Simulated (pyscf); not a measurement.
Optimised with ωB97X-D3(BJ)/def2-SVP in PySCF.

Question: `[OH][AsH][OH]` -> `[O]=[As][OH]` + `[H][H]`
Surface: singlet. Broken: H–O, As–H. Formed: H–H. Give ΔE‡ and ΔE from ωB97M-D3(BJ)/def2-TZVP, relative to the reactant's lowest minimum found.

Answer: ΔE‡ = 2.81 eV, ΔE = +1.09 eV. Zero-point energy shifts the barrier by -0.19 eV. It is an elimination, with an imaginary mode of 2112i cm⁻¹. On the reactant side the descent ends in a point that may be a rotor saddle (no frequency run), 0.07 eV over the lowest minimum found and 2.80 eV under the saddle at ωB97X-D3(BJ)/def2-TZVP. At the saddle there is also a short As–H contact that neither side keeps. The same reactants have a lower exit, to H₂O + O=AsH (highest point, the separated products, at +1.91 eV at ωB97M-D3(BJ)/def2-TZVP, against +2.81 eV here). One saddle was located; it need not be the lowest between these sides. Elements up to Kr have no core potential and no relativistic terms here.
